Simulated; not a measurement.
`C1[C@H]2[C@@H]3[C@H]2[C@@H]2[C@H]1[C@H]32` at its PBE0-D4/def2-TZVP geometry, where that method's forces vanish. Total charge 0; spin multiplicity 1.

```xyz
15

C     1.0993   -0.8280   -0.4920
C    -0.2845   -1.2064   -0.0351
C    -0.7593   -0.2732    1.0483
C    -1.2680   -0.1122   -0.3598
C    -0.3978    1.1447   -0.5304
C     1.0086    0.6610   -0.2889
C     0.1111    0.9836    0.8776
H     1.8790   -1.2841    0.1253
H     1.2778   -1.0938   -1.5382
H    -0.6279   -2.2332   -0.0285
H    -1.2850   -0.5854    1.9391
H    -2.2592   -0.2771   -0.7570
H    -0.6519    2.0443   -1.0722
H     1.8351    1.3238   -0.5118
H     0.3226    1.7358    1.6238
```

(1) What forces (eV/Å) does ωB97M-V/def2-TZVPP give on these atoms in the Gaussian-basis code of the program? (Estimate.)

Results:

(1) The program gave:
```
C1   0.208 -0.157 -0.093
C2  -0.066 -0.266 -0.007
C3  -0.096 -0.085  0.279
C4  -0.258 -0.033 -0.164
C5  -0.082  0.219 -0.199
C6   0.221  0.149 -0.063
C7   0.077  0.169  0.245
H8  -0.064  0.039 -0.041
H9  -0.021  0.025  0.079
H10  0.025  0.081  0.000
H11  0.036  0.025 -0.081
H12  0.081  0.011  0.043
H13  0.024 -0.071  0.054
H14 -0.066 -0.051  0.018
H15 -0.021 -0.056 -0.070
```

Wall times of runs on this molecule (15 atoms): PBE0-D4/def2-TZVPP single point, 2.5 s; B97M-V/def2-TZVPP single point, 3.3 s; PBE0-D4/def2-TZVP relaxation, 14 s; PBE0-D4/def2-TZVP vibrational analysis, 3.8 min. They ran on one NVIDIA H100 GPU, with 2 threads of AMD EPYC 7R13. The hosts and some GPUs were shared, so the times are rough. The program was a development build.
